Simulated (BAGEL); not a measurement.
# A workflow on singlet CH5BN+

We compute a single-point energy (singlet CH5BN+, HF/def2-SV(P)), then a single-point energy (doublet CH5BN, NEVPT2(3,3)/def2-SV(P)), then a single-point energy (doublet CH5BN, CASPT2(3,3)/def2-SV(P)) of CH5BN. 

The results are computed with BAGEL 1.2.2.

3 further runs of the same task are left out: 3 set aside as unsound or not needed.

### Step 1. The system as given

CH5BN+ has 8 atoms, charge +1, and is taken as a singlet. As SMILES of the parent species, `B[N]C`. The B1–H4 distance was set to 1.633 Å, away from the relaxed value. That shape belongs to the parent species and isn't relaxed for this state. At this shape a bond of the SMILES string is far longer than usual.

Bond lengths: B1–N2 1.332 Å, N2–C3 1.390 Å, B1–H5 1.203 Å, C3–H6 1.096 Å, C3–H7 1.096 Å, C3–H8 1.102 Å. Angles: B1–N2–C3 164.6°, N2–B1–H5 121.1°, N2–C3–H6 112.2°, N2–C3–H7 112.2°, N2–C3–H8 109.0°, H6–C3–H7 109.2°, H6–C3–H8 107.0°, H7–C3–H8 107.0°. A long bond or contact: B1–H4 1.633 Å.

### Step 2. A single-point energy at HF/def2-SV(P) (density fitting with svp-jkfit) (run 1)

Input file job.json:

```json
{ "bagel" : [

{
  "title" : "molecule",
  "basis" : "def2-sv_p_.json",
  "df_basis" : "svp-jkfit",
  "angstrom" : true,
  "geometry" : [
    { "atom" : "B", "xyz" : [      -0.152028,       1.258435,      -0.642850 ] },
    { "atom" : "N", "xyz" : [       0.280372,       0.437935,       0.313450 ] },
    { "atom" : "C", "xyz" : [       0.561472,      -0.673565,       1.098950 ] },
    { "atom" : "H", "xyz" : [      -1.007800,       0.632300,      -1.885400 ] },
    { "atom" : "H", "xyz" : [       0.078872,       2.438735,      -0.599450 ] },
    { "atom" : "H", "xyz" : [       0.125472,      -0.592665,       2.100750 ] },
    { "atom" : "H", "xyz" : [       1.638072,      -0.855865,       1.187450 ] },
    { "atom" : "H", "xyz" : [       0.120872,      -1.566265,       0.626550 ] }
  ]
},

{ "title" : "hf", "charge" : 1 },

{ "title" : "print", "file" : "orbitals.molden", "orbitals" : true }

]}
```

The basis set def2-SV(P) is read from a file made from the Basis Set Exchange's data (not shown).

Launch:

```bash
$ BAGEL_NUM_THREADS=1 BAGEL job.json > job.out
```

Log:

```text
* using 1 threads per process

  ===============================================================
  ===============================================================

  *** Geometry ***

  { "atom" : "B", "xyz" : [     -0.287291,      2.378097,     -1.214810 ] },
  { "atom" : "N", "xyz" : [      0.529826,      0.827577,      0.592335 ] },
  { "atom" : "C", "xyz" : [      1.061028,     -1.272853,      2.076715 ] },
  { "atom" : "H", "xyz" : [     -1.904466,      1.194874,     -3.562890 ] },
  { "atom" : "H", "xyz" : [      0.149046,      4.608541,     -1.132796 ] },
  { "atom" : "H", "xyz" : [      0.237108,     -1.119975,      3.969842 ] },
  { "atom" : "H", "xyz" : [      3.095507,     -1.617350,      2.243955 ] },
  { "atom" : "H", "xyz" : [      0.228415,     -2.959812,      1.184008 ] },

  Number of auxiliary basis functions:      317

  Since a DF basis is specified, we compute 2- and 3-index integrals:
    o Being stored without compression. Storage requirement is 0.007 GB

  Number of basis functions:       52
  Number of electrons      :       23

    * METHOD: MOLECULE                             0.08

  *** RHF ***

  === Nuclear Repulsion ===
    62.9064232338

      * DIIS with orbital gradients will be used.

  === RHF iteration (def2-sv_p_.json) ===
      0       -119.22850041          0.02331547           0.01
      1       -119.30357640          0.02008318           0.01
      2       -119.36981358          0.00394601           0.01
      3       -119.37756487          0.00157086           0.01
      4       -119.37919807          0.00070721           0.01
      5       -119.37954069          0.00017904           0.01
      6       -119.37955455          0.00003905           0.01
      7       -119.37955520          0.00001360           0.01
      8       -119.37955531          0.00000487           0.01
      9       -119.37955532          0.00000181           0.01
     10       -119.37955532          0.00000092           0.01
     11       -119.37955532          0.00000045           0.01
     12       -119.37955532          0.00000019           0.01
     13       -119.37955532          0.00000012           0.01
     14       -119.37955532          0.00000009           0.01
     15       -119.37955532          0.00000007           0.01
     16       -119.37955532          0.00000004           0.01
     17       -119.37955532          0.00000002           0.01
     18       -119.37955532          0.00000001           0.01
    * SCF iteration converged.

    * Permanent dipole moment:
           (    0.256891,     0.065158,     0.409055) a.u.

    * METHOD: HF                                   0.27

    * METHOD: PRINT                                0.01

  ===============================================================
```

It took 0.48 s on 1 thread of Arm Neoverse V1, shared host; peak memory 0.14 GiB.

### Step 3. Doublet neutral CH5BN: the energy at NEVPT2(3,3)/def2-SV(P) (density fitting with svp-jkfit) (run 2)

Input file job.json:

```json
{ "bagel": [

{
  "title": "molecule",
  "basis": "def2-sv_p_.json",
  "df_basis": "svp-jkfit",
  "angstrom": true,
  "geometry": [
    { "atom": "B", "xyz": [      -0.152028,       1.258435,      -0.642850 ] },
    { "atom": "N", "xyz": [       0.280372,       0.437935,       0.313450 ] },
    { "atom": "C", "xyz": [       0.561472,      -0.673565,       1.098950 ] },
    { "atom": "H", "xyz": [      -1.007800,       0.632300,      -1.885400 ] },
    { "atom": "H", "xyz": [       0.078872,       2.438735,      -0.599450 ] },
    { "atom": "H", "xyz": [       0.125472,      -0.592665,       2.100750 ] },
    { "atom": "H", "xyz": [       1.638072,      -0.855865,       1.187450 ] },
    { "atom": "H", "xyz": [       0.120872,      -1.566265,       0.626550 ] }
  ]
},

{ "title": "hf", "charge": 1 },

{ "title": "casscf", "nstate": 1, "nact": 3, "nclosed": 10, "nspin": 1, "active": [11, 12, 15], "maxiter": 200, "natocc": true },

{
  "title": "nevpt2",
  "nstate": 1,
  "nact": 3,
  "nclosed": 10,
  "nspin": 1,
  "active": [11, 12, 15],
  "maxiter": 200,
  "natocc": true,
  "ncore": 3
},

{ "title": "print", "file": "orbitals.molden", "orbitals": true }

]}
```

The basis set def2-SV(P) is read from a file made from the Basis Set Exchange's data (not shown).

Launch:

```bash
$ BAGEL_NUM_THREADS=1 BAGEL job.json > job.out
```

Log:

```text
* using 1 threads per process

  ===============================================================
  ===============================================================

  *** Geometry ***

  { "atom" : "B", "xyz" : [     -0.287291,      2.378097,     -1.214810 ] },
  { "atom" : "N", "xyz" : [      0.529826,      0.827577,      0.592335 ] },
  { "atom" : "C", "xyz" : [      1.061028,     -1.272853,      2.076715 ] },
[... 4 lines of this table left out ...]
  { "atom" : "H", "xyz" : [      0.228415,     -2.959812,      1.184008 ] },

  Number of auxiliary basis functions:      317

  Since a DF basis is specified, we compute 2- and 3-index integrals:
    o Being stored without compression. Storage requirement is 0.007 GB

[... 18 lines left out ...]
    * SCF iteration converged.
[... 1 line left out ...]
    * Permanent dipole moment:
[... 28 lines left out ...]
    * Second-order optimization converged. *
[... 11 lines left out ...]
     * ci vector, state   0, <S^2> = 0.7500
       2a.    -0.9826350817
       .a2    -0.1363341350
       aba     0.0874794535

    * METHOD: CASSCF                               0.64

    * freezing 3 orbitals

  === DF-NEVPT2 calculation ===

    * 3-index integral transformation done
    * assembly done

      NEVPT2 correlation energy:   -0.3270495269      0.05

          (+0)     -0.2372427390
          (+0)'    -0.0224559744
          (+1)     -0.0141709235
          (+1)'    -0.0004747028
          (+2)     -0.0002766427
          (-1)     -0.0459173466
          (-1)'    -0.0021198517
          (-2)     -0.0043913461

      NEVPT2 total energy:       -120.0816335039

    * METHOD: NEVPT2                               0.08

    * METHOD: PRINT                                0.01

  ===============================================================
```

Run time: 1.2 s. Hardware: 1 thread of Arm Neoverse V1, shared host; peak memory 0.14 GiB.

### Step 4. Doublet neutral CH5BN: the energy at CASPT2(3,3)/def2-SV(P) (density fitting with svp-jkfit) (run 3)

Input file input.json:

```json
{ "bagel" : [

{
  "title" : "molecule",
  "basis" : "def2-sv_p_.json",
  "df_basis" : "svp-jkfit",
  "angstrom" : "true",
  "geometry" : [
    { "atom" : "B", "xyz" : [   -0.152028,    1.258435,   -0.642850 ] },
    { "atom" : "N", "xyz" : [    0.280372,    0.437935,    0.313450 ] },
    { "atom" : "C", "xyz" : [    0.561472,   -0.673565,    1.098950 ] },
    { "atom" : "H", "xyz" : [   -1.007800,    0.632300,   -1.885400 ] },
    { "atom" : "H", "xyz" : [    0.078872,    2.438735,   -0.599450 ] },
    { "atom" : "H", "xyz" : [    0.125472,   -0.592665,    2.100750 ] },
    { "atom" : "H", "xyz" : [    1.638072,   -0.855865,    1.187450 ] },
    { "atom" : "H", "xyz" : [    0.120872,   -1.566265,    0.626550 ] }
  ]
},
{
  "title" : "hf",
  "charge" : 1
},
{
  "title" : "casscf",
  "nstate" : 1,
  "nact" : 3,
  "nclosed" : 10,
  "nspin" : 1,
  "active" : [11, 12, 15],
  "maxiter" : 200,
  "natocc" : "true"
},
{
  "title" : "print",
  "file" : "orbitals.molden",
  "orbitals" : "true"
},
{
  "title" : "smith",
  "method" : "caspt2",
  "ms" : "true",
  "xms" : "true",
  "sssr" : "true",
  "shift" : 0.2,
  "shift_imag" : "true",
  "ncore" : 3
}

]}
```

The basis set def2-SV(P) is read from a file made from the Basis Set Exchange's data (not shown).

Launch:

```bash
$ BAGEL_NUM_THREADS=1 BAGEL input.json > input.out
```

Log:

```text
* using 1 threads per process

  ===============================================================
  ===============================================================

  *** Geometry ***

  { "atom" : "B", "xyz" : [     -0.287291,      2.378097,     -1.214810 ] },
  { "atom" : "N", "xyz" : [      0.529826,      0.827577,      0.592335 ] },
  { "atom" : "C", "xyz" : [      1.061028,     -1.272853,      2.076715 ] },
[... 4 lines of this table left out ...]
  { "atom" : "H", "xyz" : [      0.228415,     -2.959812,      1.184008 ] },

  Number of auxiliary basis functions:      317

  Since a DF basis is specified, we compute 2- and 3-index integrals:
    o Being stored without compression. Storage requirement is 0.007 GB

[... 18 lines left out ...]
    * SCF iteration converged.
[... 1 line left out ...]
    * Permanent dipole moment:
[... 28 lines left out ...]
    * Second-order optimization converged. *
[... 11 lines left out ...]
     * ci vector, state   0, <S^2> = 0.7500
[... 17 lines left out ...]
    * Zeroth order energy : state  0       -1.0081397513
[... 4 lines left out ...]
       #      aibj      arbs      arbi      airj      risj      airs      arst      rist         Etot      error   time
[... 2 lines left out ...]
       0  -0.23637  -0.00545  -0.04911  -0.01585  -0.00040  -0.02226  -0.00222  -0.00049   -0.3321531  0.0013396   0.02
       1  -0.23642  -0.00547  -0.04917  -0.01589  -0.00041  -0.02248  -0.00225  -0.00051   -0.3325993  0.0001935   0.02
       2  -0.23642  -0.00548  -0.04917  -0.01590  -0.00041  -0.02248  -0.00225  -0.00051   -0.3326090  0.0000284   0.02
       3  -0.23642  -0.00548  -0.04917  -0.01590  -0.00041  -0.02248  -0.00225  -0.00051   -0.3326092  0.0000050   0.02
       4  -0.23642  -0.00548  -0.04917  -0.01590  -0.00041  -0.02248  -0.00225  -0.00051   -0.3326092  0.0000008   0.02

      ------------------------------------------------------------------------------------------------------------------

    * CASPT2 energy : state  0     -120.0892872262
        w/o shift correction       -120.0871932109
        reference weight              0.8938803674

    * METHOD: SMITH                                0.16

  ===============================================================
```

Wall time 1.3 s (1 thread of Arm Neoverse V1, shared host); peak memory 0.14 GiB.

### Step 5. Outcome

```
                                  quantity          value
        run 1, HF/def2-SV(P): total energy  -119.37956 Eh
         run 1, HF/def2-SV(P): HOMO energy      -18.82 eV
         run 1, HF/def2-SV(P): LUMO energy       -7.82 eV
       run 1, HF/def2-SV(P): HOMO–LUMO gap       11.00 eV
doublet neutral CH5BN, run 2: total energy  -120.08163 Eh
doublet neutral CH5BN, run 3: total energy  -120.08929 Eh
```
